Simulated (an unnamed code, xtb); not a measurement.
## Isomers of C4H7Cl in order of energy

13 gas-phase structures of C4H7Cl, found in a search over its isomers (lower ones may exist). Each was relaxed with GFN2-xTB; where two conformers were screened, the lower at r2SCAN-D4/def2-SVP is listed:

A. `CC/C=C/Cl`, a singlet
B. `ClCC1CC1`, a singlet
C. `C[C@@H]1C[C@@H]1Cl`, a singlet
D. `CC1(Cl)CC1`, a singlet
E. `C[C@H]1C[C@@H]1Cl`, a singlet
F. `CC(C)=CCl`, a singlet
G. `C/C=C/CCl`, a singlet
H. `CC/C=C\Cl`, a singlet
I. `C=C(C)CCl`, a singlet
J. `C/C=C(/C)Cl`, a singlet
K. `ClC1CCC1`, a singlet
L. `C/C=C(\C)Cl`, a singlet
M. `C=C(Cl)CC`, a singlet

Q: Make a reasoned guess at their ranking by r2SCAN-D4/def2-SVP single-point energy.

A: Calculated order at r2SCAN-D4/def2-SVP: J (0.0), F (1.5), L (1.8), M (3.8), I (5.4), H (5.6), G (6.0), A (6.5), D (8.0), K (8.0), C (9.7), B (9.8), E (9.9) kcal/mol. Less than 1 kcal/mol parts F and L; I and H; H and G; G and A; D and K; C and B; B and E, so the order within those pairs means little.

Energies above the lowest of each column, in kcal/mol; the last columns are at PBE0-D3(BJ)/def2-SVP geometries and were run for some of them only (a dash: not run or not comparable):

```json
{"structure": "J", "GFN2-xTB": "3.6", "HF/STO-3G": "17.2", "r2SCAN-D4/def2-SVP": "0.0", "PBE0-D3(BJ)/def2-SVP": "0.0", "CCSD(T)/def2-SVP + ΔMP2/def2-TZVPP": "0.0"}
{"structure": "F", "GFN2-xTB": "4.4", "HF/STO-3G": "18.1", "r2SCAN-D4/def2-SVP": "1.5", "PBE0-D3(BJ)/def2-SVP": "1.4", "CCSD(T)/def2-SVP + ΔMP2/def2-TZVPP": "0.9"}
{"structure": "L", "GFN2-xTB": "4.5", "HF/STO-3G": "18.5", "r2SCAN-D4/def2-SVP": "1.8", "PBE0-D3(BJ)/def2-SVP": "1.8", "CCSD(T)/def2-SVP + ΔMP2/def2-TZVPP": "1.4"}
{"structure": "M", "GFN2-xTB": "7.5", "HF/STO-3G": "21.5", "r2SCAN-D4/def2-SVP": "3.8", "PBE0-D3(BJ)/def2-SVP": "3.9", "CCSD(T)/def2-SVP + ΔMP2/def2-TZVPP": "–"}
{"structure": "I", "GFN2-xTB": "10.3", "HF/STO-3G": "21.3", "r2SCAN-D4/def2-SVP": "5.4", "PBE0-D3(BJ)/def2-SVP": "4.9", "CCSD(T)/def2-SVP + ΔMP2/def2-TZVPP": "–"}
{"structure": "H", "GFN2-xTB": "9.2", "HF/STO-3G": "21.7", "r2SCAN-D4/def2-SVP": "5.6", "PBE0-D3(BJ)/def2-SVP": "–", "CCSD(T)/def2-SVP + ΔMP2/def2-TZVPP": "–"}
{"structure": "G", "GFN2-xTB": "10.7", "HF/STO-3G": "20.6", "r2SCAN-D4/def2-SVP": "6.0", "PBE0-D3(BJ)/def2-SVP": "–", "CCSD(T)/def2-SVP + ΔMP2/def2-TZVPP": "–"}
{"structure": "A", "GFN2-xTB": "9.4", "HF/STO-3G": "22.5", "r2SCAN-D4/def2-SVP": "6.5", "PBE0-D3(BJ)/def2-SVP": "–", "CCSD(T)/def2-SVP + ΔMP2/def2-TZVPP": "–"}
{"structure": "D", "GFN2-xTB": "4.7", "HF/STO-3G": "17.0", "r2SCAN-D4/def2-SVP": "8.0", "PBE0-D3(BJ)/def2-SVP": "–", "CCSD(T)/def2-SVP + ΔMP2/def2-TZVPP": "–"}
{"structure": "K", "GFN2-xTB": "0.0", "HF/STO-3G": "0.0", "r2SCAN-D4/def2-SVP": "8.0", "PBE0-D3(BJ)/def2-SVP": "–", "CCSD(T)/def2-SVP + ΔMP2/def2-TZVPP": "–"}
{"structure": "C", "GFN2-xTB": "7.0", "HF/STO-3G": "18.1", "r2SCAN-D4/def2-SVP": "9.7", "PBE0-D3(BJ)/def2-SVP": "–", "CCSD(T)/def2-SVP + ΔMP2/def2-TZVPP": "–"}
{"structure": "B", "GFN2-xTB": "8.5", "HF/STO-3G": "18.2", "r2SCAN-D4/def2-SVP": "9.8", "PBE0-D3(BJ)/def2-SVP": "–", "CCSD(T)/def2-SVP + ΔMP2/def2-TZVPP": "–"}
{"structure": "E", "GFN2-xTB": "6.4", "HF/STO-3G": "17.6", "r2SCAN-D4/def2-SVP": "9.9", "PBE0-D3(BJ)/def2-SVP": "–", "CCSD(T)/def2-SVP + ΔMP2/def2-TZVPP": "–"}
```

CCSD(T)/def2-SVP + ΔMP2/def2-TZVPP puts J lowest of those it was run on, with F within 1 kcal/mol; GFN2-xTB picks K, HF/STO-3G picks K. Flexible structures stand in one conformer each, not always the lowest. Frequencies (PBE0-D3(BJ)/def2-SVP) were run for F, J, L alone. ΔMP2 is the change of the MP2 energy from the smaller to the larger basis.

Over these structures GFN2-xTB departs from r2SCAN-D4/def2-SVP by 3.5 kcal/mol on average once a common shift is removed. The r2SCAN-D4/def2-SVP energy: about 3.3 s on a shared host. (unnamed code, xtb 6.7.1.)

Hardware for the timed runs behind this: 2 threads of Intel Xeon at 2.5 GHz (Skylake/Cascade Lake). The machines were shared with other jobs. The unnamed code was a development build.
